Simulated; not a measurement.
Input:

```yaml
crystal:
  periodic: [false, false, false]
  atoms:
    - { symbol: Si, position_ang: [0.18759, 0.033472, -0.022509] }
    - { symbol: F, position_ang: [0.338053, -0.102773, 1.577522] }
    - { symbol: H, position_ang: [1.580128, 0.071293, -0.554931] }
    - { symbol: H, position_ang: [-0.493852, 1.303993, -0.38721] }
    - { symbol: H, position_ang: [-0.505283, -1.158277, -0.581104] }
    - { symbol: "N", position_ang: [-2.55727, -0.061847, 1.259819] }
    - { symbol: H, position_ang: [-2.603879, -0.635298, 0.424652] }
    - { symbol: H, position_ang: [-2.425141, 0.906642, 0.988628] }
    - { symbol: H, position_ang: [-1.751446, -0.357206, 1.835333] }
basis:
  gaussian: { orbitals: def2-SVP }
hamiltonian:
  xc: pbe0
  dispersion: d4
relax:
  f_tol: 0.03
  max_steps: 50
```

Run as:

```bash
$ dft run input.yaml --threads 1 --pin off --max-ram 2048MiB --backend cpu --events-out ev --progress --plain --runs-dir out
```

Hardware: 1 thread of Arm Neoverse V1 (shared host).

Question: Roughly how long does this run take, and how much memory?

Answer: 28 s, with a peak of 0.13 GiB, for 10 ionic steps.
